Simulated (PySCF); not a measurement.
Isomers of C5H6O. Method used: TDDFT wB97X-D/def2-SVPD, vertical, gas phase, core orbitals frozen in the response (PySCF 2.14.0, density-fitted response routines). Geometries: GFN2-xTB; one conformer of each isolated species. Triplets are in the Tamm–Dancoff approximation.

A. `C(/C#C)=C\OC`
B. `C1=COC=CC1`
C. `Cc1ccoc1`
D. `C#CC(=O)CC`

Lowest singlet levels (six at most, fewer where fewer were computed) with oscillator strengths:

1. 6.26 eV (f 0.153); 6.66 eV (f 0.000); 6.95 eV (f 0.007); 7.30 eV (f 0.016); 7.63 eV (f 0.034); 7.94 eV (f 0.004); T1 4.16 eV
2. 5.68 eV (f 0.372); 5.90 eV (f 0.000); 6.06 eV (f 0.000); 6.61 eV (f 0.002); 7.14 eV (f 0.003); 7.36 eV (f 0.049); T1 3.66 eV
3. 5.24 eV (f 0.016); 6.16 eV (f 0.017); 7.00 eV (f 0.000); 7.06 eV (f 0.033); 7.31 eV (f 0.010); 7.70 eV (f 0.008); T1 3.93 eV
4. 4.11 eV (f 0.000); 5.17 eV (f 0.000); 6.03 eV (f 0.095); 7.17 eV (f 0.000); 7.57 eV (f 0.013); 7.83 eV (f 0.047); T1 3.59 eV

Question: Which spectrum belongs to which structure?

Answer: 1 = C, 2 = A, 3 = B, 4 = D.
- A: S1 at 5.68 eV, HOMO→LUMO (88%); Löwdin shares by element: HOMO carbon 61% or more, oxygen 16% (atoms not listed hold the other 23%); LUMO carbon 77% or more (atoms not listed hold the other 23%); HOMO -8.23 and LUMO 1.42 eV; point group Cs, 2 of its 6 listed states under f = 0.0005.
- B: S1 at 5.24 eV, HOMO→LUMO (99%); Löwdin shares by element: HOMO carbon 45% or more, oxygen 23% (atoms not listed hold the other 32%); LUMO carbon 72% or more (atoms not listed hold the other 28%); HOMO -7.99 and LUMO 1.92 eV; point group C2v, 1 of its 6 listed states under f = 0.0005.
- C: S1 at 6.26 eV, HOMO→LUMO (97%); Löwdin shares by element: HOMO carbon 82% or more (atoms not listed hold the other 18%); LUMO carbon 54% or more, oxygen 19% (atoms not listed hold the other 26%); HOMO -8.31 and LUMO 2.14 eV; point group Cs, 1 of its 6 listed states under f = 0.0005.
- D: S1 at 4.11 eV, HOMO→LUMO (96%); Löwdin shares by element: HOMO oxygen 65%, carbon 29% or more; LUMO carbon 61% or more, oxygen 26%; HOMO -9.87 and LUMO 0.03 eV; point group Cs, 3 of its 6 listed states under f = 0.0005.

Run times: 4 timed runs behind this (TDDFT wB97X-D/def2-SVPD; inputs of 12 atoms) took 18 to 24 s of wall time each, on one thread (processor not recorded).
